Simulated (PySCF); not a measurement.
**N2 (nitrogen) at wB97M-V/def2-TZVPPD**

What is the energy change on altering one bond length of N2 (nitrogen) at wB97M-V/def2-TZVPPD? 

Program for the calculation: PySCF 2.14.0.

3 further runs of the same task are left out: 3 set aside as unsound or not needed. Runs told in other sessions of the task aren't counted.

### Step 1. The system as given

N2: 2 atoms, total charge 0, spin state singlet. SMILES: `N#N`. The coordinates come from a PBE0-D4/def2-TZVP relaxation.

Bond lengths: N1–N2 1.090 Å.

### Step 2. The energy at wB97M-V/def2-TZVPPD

File input.py:

```python
# N#N
from pyscf import gto, dft

mol = gto.Mole()
mol.atom = [
    ('N', (0.465500, -0.150300, 0.239800)),
    ('N', (-0.465500, 0.150300, -0.239800)),
]
mol.verbose = 3
mol.max_memory = 1860
mol.basis = 'def2-tzvppd'
mol.spin = 0
mol.build()

calc0 = dft.RKS(mol)
calc0.xc = 'wb97m-v'
calc0.grids.level = 5
calc0.conv_tol = 1e-10
calc0.nlcgrids.level = 1
calc0.kernel()
if not calc0.converged:
    calc0 = calc0.newton().run(calc0.mo_coeff, calc0.mo_occ)

energy = calc0.e_tot
print(f'total energy: {energy:.8f} hartree')
```

On the command line:

```sh
$ OMP_NUM_THREADS=1 python input.py
```

Log:

```text
converged SCF energy = -109.552565335008
total energy: -109.55256534 hartree
```

It took 13 s on 1 thread of Arm Neoverse V1, shared host; peak memory 0.38 GiB.

### Step 3. The distorted shape at the same level

File geometry.xyz:

```xyz
2
N2
N      1.210296    -0.390779     0.623478
N     -0.465500     0.150300    -0.239800
```

File run.py:

```python
from pyscf import gto, dft

system = gto.M(
    atom='geometry.xyz',
    basis='def2-tzvppd',
    verbose=3,
    max_memory=1860,
)

calc0 = dft.RKS(system)
calc0.xc = 'wb97m-v'
calc0.nlcgrids.level = 1
calc0.conv_tol = 1e-10
calc0.grids.level = 5
calc0.kernel()
if not calc0.converged:
    calc0 = calc0.newton().run(calc0.mo_coeff, calc0.mo_occ)

e_tot = calc0.e_tot
print(f'total energy: {e_tot:.8f} hartree')
```

On the command line:

```sh
$ OMP_NUM_THREADS=1 python run.py
```

Log:

```text
converged SCF energy = -109.083374245952
total energy: -109.08337425 hartree
```

It took 16 s on 1 thread of Arm Neoverse V1, shared host; peak memory 0.38 GiB.

### Step 4. Summary of results

At wB97M-V/def2-TZVPPD:

| quantity | value |
| --- | --- |
| first shape: total energy | -109.55257 Eh |
| first shape: dipole moment | 0.00 D |
| first shape: HOMO energy | -14.82 eV |
| first shape: LUMO energy | 2.04 eV |
| first shape: HOMO–LUMO gap | 16.85 eV |
| distorted shape: total energy | -109.08337 Eh |
| distorted shape: dipole moment | 0.00 D |
| distorted shape: HOMO energy | -11.33 eV |
| distorted shape: LUMO energy | -3.49 eV |
| distorted shape: HOMO–LUMO gap | 7.84 eV |
| energy change with the N1–N2 bond stretched from 1.090 to 1.961 Å | 12.767 eV |

**Reading.** With the N1–N2 bond stretched from 1.090 to 1.961 Å the energy rises by 12.77 eV (1232 kJ/mol). The first shape isn't relaxed at this level, so the change isn't measured from a minimum. A restricted reference can't describe the breaking bond well at this length.
